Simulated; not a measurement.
Job for the program: R-CCSD(T)/aug-cc-pVDZ on BF3 (SMILES FB(F)F) with ghost functions, monomers drawn apart or pushed together.

Input:
```yaml
crystal:
  periodic: [false, false, false]
  atoms:
    - {symbol: F, position_ang: [1.05791979, -0.78438271, 0.30186759]}
    - {symbol: B, position_ang: [0.02946766, 0.02507244, 0.57220025]}
    - {symbol: F, position_ang: [0.21096397, 1.34710422, 0.36965325]}
    - {symbol: F, position_ang: [-1.21322866, -0.46047264, 0.36873772]}
basis:
  gaussian:
    orbitals: aug-cc-pVDZ
    ghost_atoms:
      - {symbol: O, position_ang: [0.03955864, 0.01408633, 2.25071087]}
      - {symbol: H, position_ang: [-0.82403909, -0.28675499, 2.56406671]}
      - {symbol: H, position_ang: [0.16675056, 0.91826852, 2.56812437]}
magnetization: {spin_polarized: false}
correlation: {method: ccsd_t, electrons: outside_noble_gas}
scf: {lower_state_search: off}
```

Problem. Give the final energy of this run.

Solution. -323.9187 hartree (reference determinant -323.2067, T1 diagnostic 0.015).

Problem. How many basis functions does it have, and what does it roughly cost on one machine?

Solution. 133 functions; around 27 core-seconds (rough).
